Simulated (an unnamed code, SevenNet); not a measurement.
**How the equilibrium volume per atom of 1T (CdI2-type) ZrTe₂ moves with the method**

No measured value is used here.

Q: Put these levels in order of the equilibrium volume per atom that they give for 1T (CdI2-type) ZrTe₂, smallest first: LDA (unnamed code), PBEsol (unnamed code), SevenNet-l3i5 (SevenNet).

A: LDA (27.65 Å³/atom), PBEsol (28.53 Å³/atom), SevenNet-l3i5 (31.66 Å³/atom)

SevenNet-l3i5, PBEsol, LDA: the relaxation could not lower the start's symmetry, so the cell can be a saddle point above a distorted one. PBEsol, LDA: the cell comes from a level without a dispersion term, which matters for the spacing of layers, chains or molecules. The unnamed code's density-functional and Hartree–Fock values are scalar-relativistic unless marked +SOC, with PAW data made under PBE.

SevenNet-l3i5 is a machine-learned potential trained on PBE and PBE+U data, which also lack a dispersion term and may include this solid.
